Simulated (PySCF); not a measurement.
Geometries of 4 isomers of C4H4O2, from PBE0-D3(BJ)/def2-SVP geometry optimisation, gas phase in PySCF 2.14.0. One conformer each, no zero-point energy, no frequencies.

Task: Which is lowest in electronic energy at this level?
A.
```xyz
10
angstrom
C      1.102    0.719   -0.133
C      1.172   -0.609   -0.050
O      0.076   -1.425    0.087
C     -1.100   -0.718    0.129
C     -1.170    0.610    0.046
O     -0.074    1.426   -0.093
H      1.983    1.350   -0.241
H      2.115   -1.153   -0.083
H     -1.981   -1.349    0.238
H     -2.112    1.154    0.080
```
B.
```xyz
10
angstrom
C     -2.144   -0.122    0.509
C     -0.745    0.014    0.155
C      0.424    0.129   -0.145
C      1.806    0.332   -0.522
O      2.243    1.345   -1.002
O      2.558   -0.748   -0.275
H     -2.384   -1.158    0.795
H     -2.788    0.163   -0.337
H     -2.393    0.535    1.357
H      3.458   -0.517   -0.556
```
C.
```xyz
10
angstrom
O      2.312   -0.895    0.107
C      1.713    0.139    0.308
C      0.288    0.293    0.159
C     -0.648    1.265    0.304
O     -1.741    0.554   -0.036
C     -0.857   -0.597   -0.239
H      2.247    1.068    0.634
H     -0.719    2.319    0.585
H     -0.897   -0.931   -1.286
H     -1.126   -1.412    0.448
```
D.
```xyz
10
angstrom
C     -1.703   -0.222   -0.025
O     -0.501   -0.928    0.269
C      0.610   -0.263    0.110
C      1.954   -0.375    0.184
C      1.413    0.899   -0.178
O      1.527    2.055   -0.486
H     -2.479   -0.609    0.646
H     -1.571    0.858    0.134
H     -1.996   -0.407   -1.069
H      2.801   -1.030    0.395
```

Result: B. That is 2-butynoic acid, `CC#CC(=O)O`, 16.7 kcal/mol below the next.

| SMILES | atoms numbered as above | E (Eh) | relative (kcal/mol) | relative (kJ/mol) | dipole (D) |
| --- | --- | --- | --- | --- | --- |
| CC#CC(=O)O | [CH3:1][C:2]#[C:3][C:4](=[O:5])[OH:6] | -304.66545 | 0.0 | 0.0 | 2.39 |
| C1=COC=CO1 | [CH:1]1=[CH:2][O:3][CH:4]=[CH:5][O:6]1 | -304.63879 | 16.7 | 70.0 | 0.00 |
| O=CC1=COC1 | [O:1]=[CH:2][C:3]1=[CH:4][O:5][CH2:6]1 | -304.63744 | 17.6 | 73.5 | 2.58 |
| COc1cc1=O | [CH3:1][O:2][c:3]1[cH:4][c:5]1=[O:6] | -304.61724 | 30.3 | 126.6 | 3.63 |

As drawn, the lowest has an O–H bond, which the highest lacks; the highest has a three-membered ring, which the lowest lacks.

Timing: 4 timed runs behind this (PBE0-D3(BJ)/def2-SVP geometry optimisation; inputs of 10 atoms) took 16 to 26 s of wall time each, on one thread of Arm Neoverse V1 or Arm Neoverse V2. The hosts were shared, so the times are rough.
